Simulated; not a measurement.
Job for the program: R-CCSD(T)/aug-cc-pV(D+d)Z on C2H4 (SMILES C=C) with ghost functions. Files ending in .json are basis or fitting sets from the Basis Set Exchange.

Input:
```yaml
crystal:
  periodic: [false, false, false]
  atoms:
    - {symbol: C, position_ang: [0.37280676, 0.56377999, 3.79069813]}
    - {symbol: C, position_ang: [-0.48590946, -0.44246008, 3.90082147]}
    - {symbol: H, position_ang: [1.43656042, 0.39414825, 3.67608516]}
    - {symbol: H, position_ang: [0.04587477, 1.59626642, 3.81485402]}
    - {symbol: H, position_ang: [-1.54919755, -0.27268857, 4.01945853]}
    - {symbol: H, position_ang: [-0.15854315, -1.47487156, 3.88064656]}
basis:
  gaussian:
    orbitals: aug-cc-pV_D+d_Z.json
    ghost_atoms:
      - {symbol: Cl, position_ang: [-0.44736345, 0.01661880, 0.25716943]}
      - {symbol: H, position_ang: [-0.30982662, 0.03203966, 1.54328828]}
magnetization: {spin_polarized: false}
correlation: {method: ccsd_t, electrons: outside_noble_gas}
scf: {lower_state_search: off}
```

Program output:

```
WARN dft: RAYON_NUM_THREADS=1 ignored (pool sized by the plan → 1); use --threads N
Functional definition: HF
these checks for a lower state are left out or cut short: stability, starts, cluster_reference, orbital_swaps, neighbouring_geometries, increment
integrals: 0.21 GiB planned
1080 factors; integrals over basis functions are off by at most 7.1e-4 eV
mean field: 0.23 GiB planned
mean field evaluation 1: about -2121.8981 eV, gradient 2.5e1 eV
mean field evaluation 2: about -2121.8982 eV, gradient 2.5e1 eV
mean field evaluation 4: about -2123.6711 eV, gradient 1.9e0 eV
mean field evaluation 8: about -2123.6851 eV, gradient 9.2e-5 eV
mean field -2123.68512716 eV, -78.0439889376 hartree, gradient 2.0e-6 eV, S^2 0.000000; 0 other end points of the search recorded, 0 dependent functions left out
2 core orbitals not correlated
reference -2123.68512716 eV, -78.0439889376 hartree; 6, 6 occupied and 115, 115 virtual orbitals, 1080 factors
second order -7.76305480 eV of doubles, -0.00000000 eV of singles
coupled cluster: 0.61 GiB planned
cycle   1  -8.26533070 eV  change   -5.0e-1 eV  update   6.1e-2
cycle   2  -8.51818885 eV  change   -2.5e-1 eV  update   2.2e-2
cycle   3  -8.55411951 eV  change   -3.6e-2 eV  update   8.1e-3
cycle   4  -8.55496458 eV  change   -8.5e-4 eV  update   2.5e-3
cycle   5  -8.55507602 eV  change   -1.1e-4 eV  update   5.6e-4
cycle   6  -8.55507637 eV  change   -3.5e-7 eV  update   1.6e-4
cycle   7  -8.55508983 eV  change   -1.3e-5 eV  update   3.6e-5
cycle   8  -8.55509894 eV  change   -9.1e-6 eV  update   1.1e-5
perturbative correction -0.30513621 eV, -0.0112135489 hartree
Total energy: -2132.54536230 eV, -78.3695965735 hartree
Checks for a lower state left out: stability, starts, cluster_reference, orbital_swaps, neighbouring_geometries, increment
```

The calculation finished and met its thresholds.

Cost: very roughly 6 core-seconds.
